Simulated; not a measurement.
The input, for the program:

```yaml
crystal:
  periodic: [false, false, false]
  atoms:
    - {symbol: Ga, position_ang: [0.011076, -0.011049, 0.023008]}
    - {symbol: H, position_ang: [0.663580, 0.653056, 1.376877]}
    - {symbol: H, position_ang: [-0.651439, -0.665143, 1.376889]}
    - {symbol: H, position_ang: [-1.453465, 1.449931, -3.019310]}
    - {symbol: H, position_ang: [0.675172, -0.673555, -1.325999]}
basis:
  gaussian: {orbitals: STO-3G}
total_charge: 1
magnetization: {spin_polarized: false, initial_magnetization: 2}
hamiltonian: {pseudopotentials: {relativity: none}}
correlation: {method: ccsd_t, frozen_orbitals: {Ga: 9}}
scf: {lower_state_search: off}
output: {forces: true}
```

```sh
$ dft run in.yaml --threads 1 --pin off --events-out ev --progress --plain --max-ram 2393MiB
```

Task: What does the program do with this input?

Result: Refused. The input was made wrong on purpose (wrong frozen-orbital counts), so the run isn't a sound calculation of what was asked.
```
these checks for a lower state are left out or cut short: starts, cluster_reference, orbital_swaps, neighbouring_geometries, increment
Error: "frozen_orbitals" has no count for H
```

Timing: the CCSD(T)/STO-3G run behind this (5 atoms in its input) lasted 0.03 s of wall time on one thread of Intel Xeon Platinum 8581C. The host was shared with other jobs. The program was a development build.
